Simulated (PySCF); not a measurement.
## Indirect couplings

Geometry (Å), atoms numbered from 1 in this order:
```xyz
5

O    -0.2564   -0.6561   -1.1734
C    -0.0215   -0.0760   -0.1314
F     0.0542    1.3371   -0.1833
F    -0.9437   -0.2564    0.9283
F     1.1972   -0.3866    0.5171
```

Total charge -1.

Method: B3LYP/pcJ-1//PBE0-D3(BJ)/def2-SVP, PySCF 2.14.0 with density-fitted response routines; isolated molecule, single conformer, non-relativistic. Couplings are averaged over pairs made equivalent by symmetry, fast rotation or ring inversion, so a value needn't be that of the named pair in this geometry, while other rotamers aren't included; one pair stands for each set, and the list holds those of at least 1.5 Hz over up to four bonds. One-bond C–F couplings come out tens of Hz too large with common functionals.

Isotopes: 13C, 19F, 17O. Couplings to quadrupolar nuclei such as 17O and 33S are rarely resolved in practice.

| pair | bonds | J (Hz) |
| --- | --- | --- |
| O1, C2 | 1 | ? |
| C2, F3 | 1 | ? |
| O1, F3 | 2 | 9.3 |
| F3, F4 | 2 | 20.4 |

Estimate the withheld couplings, with signs.

## Answers


- 1J(O1,C2) = 24.7 Hz (bond length 1.215 Å)
- 1J(C2,F3) = -296.7 Hz (bond length 1.416 Å)

Timing: the B3LYP/pcJ-1 indirect spin-spin coupling run behind this (5 atoms in its input) needed 9.5 s on one thread of Intel Xeon Platinum 8259CL, with a peak memory of 0.5 GiB. The host was shared, so the time is rough.
